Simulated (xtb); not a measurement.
xtb input (GFN2-xTB):

```bash
xtb mol.xyz --gfn 2 --sp --chrg 0 --uhf 1
```
mol.xyz:
```
11

O      0.02055575     1.37954633    -0.01097938
C     -0.01134845     0.01890589     0.22432295
H      0.91976598     1.70434922     0.11067332
C     -1.34682762    -0.56808966    -0.05151891
C      1.23987973    -0.74032850    -0.04973274
H     -1.55796574    -0.61643837    -1.13244864
H      1.46139415    -0.79556071    -1.12918124
H     -2.13554147     0.03305249     0.40408140
H      2.10665427    -0.27840017     0.43425102
H     -1.41082895    -1.58326961     0.34158965
H      1.16185374    -1.76302978     0.32044181
```

End of the output:

```
molecular quadrupole (traceless):
                xx          xy          yy          xz          yz          zz
 q only:        1.464       2.366      -0.374       0.126       0.400      -1.091
  q+dip:        2.172       3.148      -1.075       0.192       0.725      -1.097
   full:        2.089       3.276      -0.827       0.225       0.668      -1.262

           -------------------------------------------------
          | TOTAL ENERGY              -13.982099882151 Eh   |
          | GRADIENT NORM               0.012838046043 Eh/α |
          | HOMO-LUMO GAP               9.290615781308 eV   |
           -------------------------------------------------

------------------------------------------------------------------------
------------------------------------------------------------------------
 total:
 SCF:
```
